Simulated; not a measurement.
Rock-salt MgS, treated with PBE (PAW).

A relaxed, unreconstructed slab of the (100) face has 12 atoms, two equal faces of 13.674 Å² each and an energy of -16971.8169 eV. A bulk cell of 4 atoms with the same orientation and in-plane k mesh has -5657.4985 eV. Energies are extrapolated to zero smearing.

Run with plane-wave cutoff 500 eV, 8×8×1 k mesh (along the axes of the cell as run), gaussian smearing 0.02 eV, scalar-relativistic PAW data made under PBE.

Worked out: γ = (E_slab − N E_bulk per atom)/2A = [-16971.8169 − 12 × (-5657.4985/4)]/(2 × 13.674) = 0.0248 eV/Å². With 16.022 J/m² per eV/Å² this is 0.40 J/m², or 0.34 eV per surface cell and face.
